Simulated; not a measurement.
# A barrier at the coupled-cluster level

Start structure (C₃H₇F, singlet), relaxed at PBE0-D4/def2-TZVP:

```csv
atom,x (Å),y (Å),z (Å)
H1,1.2894,0.7949,1.1393
C2,1.2420,0.5277,0.0795
C3,0.2873,-0.5928,-0.1397
H4,0.4974,-1.5167,0.3963
C5,-0.7858,-0.5435,-0.9253
H6,-1.4309,0.1662,0.9768
F7,-1.8404,0.5653,1.7169
H8,2.2531,0.2335,-0.2173
H9,0.9579,1.4151,-0.4882
H10,-1.4373,-1.4010,-1.0492
H11,-1.0324,0.3512,-1.4893
```

The step: C₃H₆ (C=CC) + HF → C₃H₆ (C=CC) + HF; bonds formed: H1–F7, C5–H6; bonds broken: H1–C2, H6–F7. Basis: def2-TZVPP and def2-QZVPP; cores frozen in the correlated methods. Extrapolation: Hartree–Fock as exp(−7.88 √X), correlation as X^−2.97. Energies below are by CCSD(T) at an estimated basis limit (MP2 extrapolated from triple and quadruple zeta, plus CCSD(T) − MP2 in triple zeta).

Question: What are the electronic barrier and the energy of the step, from the start structure to the end structure? (To be estimated.)

Answer: By the calculation: Barrier 233.6 kJ/mol; step energy 0.0 kJ/mol (both ends alike: a degenerate step); reverse barrier, their difference, 233.6 kJ/mol. Barrier and step energy count from the start structure, the reverse barrier from the end structure.

The saddle point: One imaginary mode of 1843i cm⁻¹.
| pair | start (Å) | saddle (Å) | end (Å) |
| --- | --- | --- | --- |
| H1–F7 | 3.19 | 1.36 | 0.94 |
| C5–H6 | 2.13 | 1.28 | 1.09 |
| H1–C2 | 1.09 | 1.28 | 2.13 |
| H6–F7 | 0.94 | 1.36 | 3.19 |

Zero-point energy (harmonic, PBE0-D4): ZPE is 241.1 kJ/mol at the start and 228.0 kJ/mol at the saddle, so the barrier goes from 233.6 to 220.5 kJ/mol.

No T1 diagnostic of these runs exceeds 0.020.

For scale, one of the runs: CCSD(T)/def2-TZVPP, 222 basis functions, launched by `dft run in.yaml --threads 4 --pin off --events-out ev --progress --plain --max-ram 9574MiB`. The run took 81 s on 4 CPU threads of an Arm Neoverse V1 (shared host), with 3.8 GiB of host memory at its peak.
